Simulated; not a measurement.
Ideal-gas functions of C$_{4}$H$_{3}$ClS (`Clc1ccsc1`) at 500 K and 1 bar, from a frequency run at PBE0-D4/def2-TZVP.

Molar mass 118.59 g/mol, point group Cs (symmetry number 1), electronic degeneracy 1, moments of inertia 69.961, 334.914, 404.875 u Å². Harmonic wavenumbers (cm⁻¹, unscaled): 215, 287, 437, 473, 618, 649, 688, 794, 849, 891, 898, 915, 1096, 1127, 1228, 1409, 1456, 1566, 3244, 3271, 3280.

Use S(trans) = R[1.5 ln M + 2.5 ln T − 1.1517]; rotational temperatures θ = 24.2544 K / I; S(rot) = R[ln(√π/σ · √(T³/θAθBθC)) + 1.5]; for each mode x = 1.438777 ν̃/T, S = R[x/(eˣ − 1) − ln(1 − e⁻ˣ)] and H = RT x/(eˣ − 1); 1 cm⁻¹ = 0.0119627 kJ/mol; R = 8.31446 J/(mol·K).

Q: By hand: the entropy, in J/(mol·K).

A: Translation 179.2. Rotation: θ = 0.3467, 0.0724, 0.0599 K, giving 121.8. Vibration, mode by mode: 12.44, 10.14, 6.94, 6.36, 4.54, 4.23, 3.87, 3.05, 2.69, 2.44, 2.41, 2.32, 1.53, 1.43, 1.13, 0.74, 0.66, 0.51, 0.01, 0.01, 0.01, in all 67.5. Electronic 0.0. Sum 368.5 J/(mol·K).

Q: By hand: H − E and G − E in kJ/mol, counted from the electronic energy.

A: Zero-point energy ½ × 25391 × 0.0119627 = 151.9; thermal vibration 21.0; translation, rotation and pV give 4 RT = 16.6. H − E = 189.5 kJ/mol, and G − E = 189.5 − 500 × 368.5/1000 = 5.2 kJ/mol.

Vibration gives 18 % of the entropy.

Wall times of runs on this molecule (9 atoms): PBE0-D4/def2-TZVP relaxation, 16 s; PBE0-D4/def2-TZVP vibrational analysis, 1.8 min. They ran on 4 threads of Intel Xeon Platinum 8581C. The hosts were shared, and the program was a development build.
